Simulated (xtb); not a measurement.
# CHO3S+ (SMILES O=[SH](=O)C#[O+]): GFN2-xTB

What is the solvation energy at fixed shape (GBSA, n-hexane) of CHO3S+ at GFN2-xTB? 

Program for the calculation: xtb 6.7.1.

2 further runs of the same task are left out: 2 set aside as unsound or not needed.

### 1 The structure to begin with

CHO3S+: 6 atoms, total charge +1, spin state singlet. As SMILES, `O=[SH](=O)C#[O+]`. Geometry: relaxed at GFN2-xTB.

Bond lengths: O1–S2 1.401 Å, S2–O3 1.400 Å, S2–C4 2.113 Å, C4–O5 1.108 Å, S2–H6 1.397 Å. Angles: O1–S2–O3 127.2°, O1–S2–C4 95.6°, O3–S2–C4 97.2°, S2–C4–O5 150.3°, O1–S2–H6 113.8°, O3–S2–H6 113.8°, C4–S2–H6 100.4°.

### 2 Energy and gradient at GFN2-xTB

The input, struc.xyz:

```xyz
6
CHO3S
O     -0.80251000    -0.91617000     1.08930000
S      0.37618000    -0.37121000     0.56436000
O      1.30053000    -1.00463000    -0.27492000
C     -0.57868000     0.79055000    -0.91998000
O     -1.22794000     0.86452000    -1.81458000
H      0.93242000     0.63693000     1.35582000
```

Command:

```
$ xtb struc.xyz --grad --gfn 2 --json -c 1 > out.txt
```

Standard output:

```text
* xtb version 6.7.1
[...]
          :  # basis functions                  27          :
[...]
          :  # electrons                        28          :
[...]
          :  Hamiltonian                  GFN2-xTB          :
[...]
          :  net charge                          1          :
          :  unpaired electrons                  0          :
[...]
   *** convergence criteria satisfied after 12 iterations ***
[...]
         ::                     SUMMARY                     ::
         :::::::::::::::::::::::::::::::::::::::::::::::::::::
         :: total energy             -17.452262837181 Eh    ::
         :: gradient norm              0.000670383689 Eh/a0 ::
         :: HOMO-LUMO gap              3.734223468744 eV    ::
         ::.................................................::
         :: SCC energy               -17.599962958126 Eh    ::
         :: -> isotropic ES            0.172393872244 Eh    ::
         :: -> anisotropic ES          0.001213932444 Eh    ::
         :: -> anisotropic XC          0.003412236930 Eh    ::
         :: -> dispersion             -0.003249296830 Eh    ::
         :: repulsion energy           0.147700120945 Eh    ::
         :: add. restraining           0.000000000000 Eh    ::
         :: total charge               1.000000000000 e     ::
         :::::::::::::::::::::::::::::::::::::::::::::::::::::
[...]
        14        2.0000           -0.7089981             -19.2928 (HOMO)
        15                         -0.5717679             -15.5586 (LUMO)
[...]
     #   Z          covCN         q      C6AA      α(0)
     1   8 O        0.860    -0.392    21.523     6.220
     2  16 S        3.482     1.269    99.286    16.770
     3   8 O        0.860    -0.389    21.469     6.212
     4   6 C        1.702     0.151    27.726     8.527
     5   8 O        0.856     0.186    12.840     4.804
     6   1 H        0.916     0.176     1.232     1.736
[...]
     #   Z sym  total        # sym  WBO       # sym  WBO       # sym  WBO
 ---------------------------------------------------------------------------
     1   8 O    2.164 --     2 S    1.782     3 O    0.150     6 H    0.123
     2  16 S    4.734 --     3 O    1.790     1 O    1.782     6 H    0.677
                             4 C    0.461
     3   8 O    2.166 --     2 S    1.790     1 O    0.150     6 H    0.124
     4   6 C    3.368 --     5 O    2.708     2 S    0.461
     5   8 O    2.791 --     4 C    2.708
     6   1 H    0.969 --     2 S    0.677     3 O    0.124     1 O    0.123
 ---------------------------------------------------------------------------
[...]
molecular dipole:
                 x           y           z       tot (Debye)
 q only:        0.251       1.270       0.296
   full:        0.215       1.338       0.252       3.505
molecular quadrupole (traceless):
[...]
          | TOTAL ENERGY              -17.452262837181 Eh   |
          | GRADIENT NORM               0.000670383689 Eh/α |
          | HOMO-LUMO GAP               3.734223468744 eV   |
           -------------------------------------------------
[...]
```

Standard error:

```text
normal termination of xtb
```

Wall time 0.025 s (1 thread of Intel Xeon 6975P-C (Granite Rapids), shared host).

### 3 The charge distribution at GFN2-xTB (GBSA n-hexane)

The input, coord:

```
$coord
     -1.516524112273     -1.731310383598      2.058478667555  o
      0.710877173562     -0.701485234722      1.066485835694  s
      2.457645516860     -1.898475556583     -0.519523506182  o
     -1.093546713798      1.493922987823     -1.738510240133  c
     -2.320470297473      1.633706029261     -3.429059231223  o
      1.762018433124      1.203623260558      2.562128474290  h
$end
```

Command:

```
$ xtb coord --ceh --gfn 2 --gbsa n-hexane --pop --chrg 1 --parallel 1 | tee xtb.out
```

Standard output:

```text
* xtb version 6.7.1
[...]
      * Solvation model:               GBSA
        Solvent                        n-hexane
[...]
        Solvent mass                       8.6180E+01 g/mol
[...]
          :  # basis functions                  27          :
[...]
          :  # electrons                        28          :
[...]
          :  Hamiltonian                  GFN2-xTB          :
[...]
          :  net charge                          1          :
          :  unpaired electrons                  0          :
[...]
   *** convergence criteria satisfied after 12 iterations ***
[...]
         ::                     SUMMARY                     ::
         :::::::::::::::::::::::::::::::::::::::::::::::::::::
         :: total energy             -17.507124588100 Eh    ::
         :: total w/o Gsasa/hb       -17.505172327051 Eh    ::
         :: gradient norm              0.008494118409 Eh/a0 ::
         :: HOMO-LUMO gap              3.722692355116 eV    ::
         ::.................................................::
         :: SCC energy               -17.654824709041 Eh    ::
         :: -> isotropic ES            0.180059585608 Eh    ::
         :: -> anisotropic ES          0.000398876235 Eh    ::
         :: -> anisotropic XC          0.003434465138 Eh    ::
         :: -> dispersion             -0.003263658592 Eh    ::
         :: -> Gsolv                  -0.055476497639 Eh    ::
         ::    -> Gelec               -0.053524236589 Eh    ::
         ::    -> Gsasa               -0.006643549517 Eh    ::
         ::    -> Ghb                  0.000000000000 Eh    ::
         ::    -> Gshift               0.004691288468 Eh    ::
[...]
        14        2.0000           -0.6167855             -16.7836 (HOMO)
        15                         -0.4799791             -13.0609 (LUMO)
[...]
     #   Z          covCN         q      C6AA      α(0)
     1   8 o        0.860    -0.431    22.307     6.332
     2  16 s        3.482     1.335    97.575    16.625
     3   8 o        0.860    -0.429    22.258     6.325
     4   6 c        1.702     0.154    27.660     8.517
     5   8 o        0.856     0.178    12.936     4.822
     6   1 h        0.916     0.193     1.135     1.666
[...]
     #   Z sym  total        # sym  WBO       # sym  WBO       # sym  WBO
 ---------------------------------------------------------------------------
     1   8 o    2.132 --     2 s    1.759     3 o    0.143     6 h    0.124
     2  16 s    4.673 --     3 o    1.766     1 o    1.759     6 h    0.668
                             4 c    0.457
     3   8 o    2.133 --     2 s    1.766     1 o    0.143     6 h    0.125
     4   6 c    3.356 --     5 o    2.705     2 s    0.457
     5   8 o    2.786 --     4 c    2.705
     6   1 h    0.963 --     2 s    0.668     3 o    0.125     1 o    0.124
 ---------------------------------------------------------------------------
[...]
molecular dipole:
                 x           y           z       tot (Debye)
 q only:        0.309       1.376       0.377
   full:        0.254       1.403       0.306       3.707
molecular quadrupole (traceless):
[...]
          | TOTAL ENERGY              -17.507124588100 Eh   |
          | GRADIENT NORM               0.008494118409 Eh/α |
          | HOMO-LUMO GAP               3.722692355116 eV   |
           -------------------------------------------------
[...]
```

Standard error:

```text
normal termination of xtb
```

Wall time 0.025 s (1 thread of Intel Xeon 6975P-C (Granite Rapids), shared host).

Atomic charges (e):

```csv
atom,Mulliken,Ceh
O1,-0.431,-0.124
S2,+1.335,+0.563
O3,-0.429,-0.121
C4,+0.154,+0.290
O5,+0.178,+0.304
H6,+0.193,+0.087
```

### 4 Results

At GFN2-xTB:

| quantity | value |
| --- | --- |
| gas phase: total energy | -17.45226 Eh |
| gas phase: HOMO energy | -19.29 eV |
| gas phase: LUMO energy | -15.56 eV |
| gas phase: HOMO–LUMO gap | 3.73 eV |
| gas phase: dispersion energy | -8.53 kJ/mol |
| gas phase: largest force on an atom | 0.021 eV/Å |
| gas phase: mean polarisability (D4 model) | 44.3 bohr³ |
| GBSA, n-hexane: total energy | -17.50712 Eh |
| GBSA, n-hexane: HOMO energy | -16.78 eV |
| GBSA, n-hexane: LUMO energy | -13.06 eV |
| GBSA, n-hexane: HOMO–LUMO gap | 3.72 eV |
| GBSA, n-hexane: dispersion energy | -8.57 kJ/mol |
| GBSA, n-hexane: solvent term in the energy | -145.7 kJ/mol |
| GBSA, n-hexane: mean polarisability (D4 model) | 44.3 bohr³ |
| energy change from gas to solvent at fixed shape | -1.493 eV |

What this shows: The solvent model (GBSA, n-hexane) lowers the energy by 1.49 eV (−144 kJ/mol) at the same shape. Mulliken charges (gas phase) run from -0.39 on O1 to +1.27 on S2.
